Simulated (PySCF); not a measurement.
CH₂, SMILES [CH2] (connectivity only; charge and spin as stated), neutral, multiplicity 1. This is the closed-shell singlet (¹A₁), an excited state; the ground state of CH₂ is the triplet. Heavy atoms are numbered as in [CH2:1]. Hydrogens are named by the atom that carries them.

The structure is a stationary point at B3LYP-D3(BJ)/def2-TZVPD. The isomer is the one that the SMILES or the coordinates give; other isomers of the formula were not compared.

Level of theory: PySCF with PBE/def2-TZVPD.

Mulliken values depend strongly on the basis, most of all with diffuse functions as here. ESP charges are fitted to the potential on shells at 1.4 to 2.0 van der Waals radii. Atomic charges (e), one atom of each kind:

```
atom      Mulliken  meta-Löwdin  ESP fit    IAO
--------  --------  -----------  -------  -----
C1 (CH2)     -0.24        -0.24    -0.43  -0.31
H on C1       0.12         0.12     0.22   0.15
```
